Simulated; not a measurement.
`C#CC(F)(F)F` and `OC(F)(F)F` differ in one atom or group.

PBE0-D4/def2-TZVP geometries, multiplicity 1. Each molecule was computed in one conformer, which needn't be the lowest.

| property | `C#CC(F)(F)F` |
| --- | --- |
| HOMO–LUMO gap (PBE/def2-TZVPP) / eV | 6.65 |
| HOMO energy (PBE/def2-TZVPP) / eV | -7.95 |
| zero-point energy (PBE0-D4/def2-TZVP) / kJ/mol | 88.4 |
| size of the dipole moment (PBE/def2-TZVPP) / D | 2.11 |
| size of the dipole moment (B3LYP/def2-TZVPP) / D | 2.30 |
| HOMO energy (PBE0/def2-TZVPP) / eV | -9.30 |

(1) Give the same properties after the change, and the shifts. (An estimate is asked.)

## Answers

(1) Computed: 
```tsv
property	`OC(F)(F)F`	shift
HOMO–LUMO gap (PBE/def2-TZVPP) / eV	8.37	1.72
HOMO energy (PBE/def2-TZVPP) / eV	-8.57	-0.62
zero-point energy (PBE0-D4/def2-TZVP) / kJ/mol	76.6	-11.8
size of the dipole moment (PBE/def2-TZVPP) / D	1.91	-0.20
size of the dipole moment (B3LYP/def2-TZVPP) / D	1.98	-0.32
HOMO energy (PBE0/def2-TZVPP) / eV	-10.57	-1.27
```

With PBE0 the HOMO falls by 1.27 eV and the LUMO rises by 0.96 eV, so the gap widens by about 2.23 eV. PBE moves the HOMO by -0.62 eV and ωB97M-V by -1.47 eV. The zero-point energy changes by -11.8 kJ/mol with -3 modes. Dipoles are sizes alone; their direction can turn.

B3LYP here is the variant with VWN-RPA as its local correlation; programs differ in this.

Positive LUMOs are unbound, so they and the gaps depend on the basis.

Wall-clock times of runs on species here (6 to 7 atoms): PBE0-D4/def2-TZVPP single point (2 runs), 1.2 to 1.6 s each; B97M-V/def2-TZVPP single point (2 runs), 3.9 to 4 s each; PBE0-D4/def2-TZVP relaxation (2 runs), 10 to 16 s each; PBE0-D4/def2-TZVP vibrational analysis (2 runs), 51 to 60 s each. They ran on 2 to 4 threads of Arm Neoverse V2 (where recorded). Some hosts were shared, so the times are rough. The program was a development build.
